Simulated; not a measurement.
Stretching the S1–H2 bond in H2S (SMILES S) (multiplicity 1 held, fragments rigid). Energies count from the point at 1.343 Å.
Geometry at that point (charge 0, multiplicity 1):
```csv
atom,x (Å),y (Å),z (Å)
S,-0.0004,0.1031,0.0000
H,-0.9673,-0.8283,0.0000
H,0.9732,-0.8214,0.0000
```

Restricted levels (R-, RO-) in cc, def2 and unpolarised 6-31G sets keep to the state of the molecule at rest. Unrestricted levels (U-) break spin symmetry where that is lower. Active spaces are followed from a long bond inwards. Full CI gives the lowest state of the spin. Curves can end on different states.

Cores are frozen in the correlated methods.

Programs: an electronic-structure code. Each number belongs to the level named beside it.

```json
[
 {"level": "R-HF/6-31G", "energy at R = 4.296 Å (kcal/mol)": "174.95"},
 {"level": "U-HF/6-31G", "energy at R = 4.296 Å (kcal/mol)": "55.61"},
 {"level": "R-MP2/6-31G", "energy at R = 4.296 Å (kcal/mol)": "?"},
 {"level": "R-CCSD/6-31G", "energy at R = 4.296 Å (kcal/mol)": "73.77"},
 {"level": "R-CCSDT/6-31G", "energy at R = 4.296 Å (kcal/mol)": "71.28"},
 {"level": "SC-NEVPT2 on CASSCF(4,3)/6-31G", "energy at R = 4.296 Å (kcal/mol)": "71.08"},
 {"level": "FIC-NEVPT4(SD) on CASSCF(4,3)/6-31G", "energy at R = 4.296 Å (kcal/mol)": "70.93"},
 {"level": "FIC-MRCISD+Q on CASSCF(4,3)/6-31G", "energy at R = 4.296 Å (kcal/mol)": "71.10"},
 {"level": "FCI/6-31G", "energy at R = 4.296 Å (kcal/mol)": "71.25"}
]
```

**Question.** What belongs in the gaps?

**Answer.** 
- R-MP2/6-31G, energy at R = 4.296 Å (kcal/mol): 90.51

At this stretch R-CCSD (73.77) and R-MP2 (90.51) end above full CI (71.25 kcal/mol), which is a failure of these methods on a closed-shell reference and not the bond's true energy.

Doubts at one or more of the structures used: a restricted determinant that unrestricted orbitals would lower (R-HF/6-31G, R-MP2/6-31G, R-CCSD/6-31G, R-CCSDT/6-31G); a spin-contaminated determinant (U-HF/6-31G); other coupled-cluster roots lie near (R-CCSD/6-31G, R-CCSDT/6-31G); active orbitals that take no part (SC-NEVPT2 on CASSCF(4,3)/6-31G, FIC-NEVPT4(SD) on CASSCF(4,3)/6-31G, FIC-MRCISD+Q on CASSCF(4,3)/6-31G).
